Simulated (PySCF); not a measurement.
Lewis adducts of Al(CH3)3. Gas-phase values, no solvent. One relaxed conformer stands for each flexible species; it need not be the lowest. Strings in code marks are SMILES.

Method: B3LYP-D3(BJ)/def2-TZVP // PBE0-D3(BJ)/def2-SVP in PySCF. All candidates: neutral, multiplicity 1. B3LYP has the VWN-RPA correlation part, as in Gaussian. Excitations are Tamm–Dancoff values on a coarser integration grid. The basis has no diffuse functions, so Rydberg states are missing or too high.

```
Property                Value
-------------------  --------
HOMO                 -7.21 eV
S1 excitation (TDA)   7.14 eV
dipole moment          1.16 D
```

### Question
Identify which member has these values.
A) `COC`
B) `CO`
C) [Al(CH3)3(CO)]
D) [Al(CH3)3(NCH)]

### Answer
A, `COC`. The others give [Al(CH3)3(CO)]: -7.15 eV, 3.93 eV, 1.67 D; [Al(CH3)3(NCH)]: -6.55 eV, 4.09 eV, 6.11 D; `CO`: -7.65 eV, 6.94 eV, 1.65 D
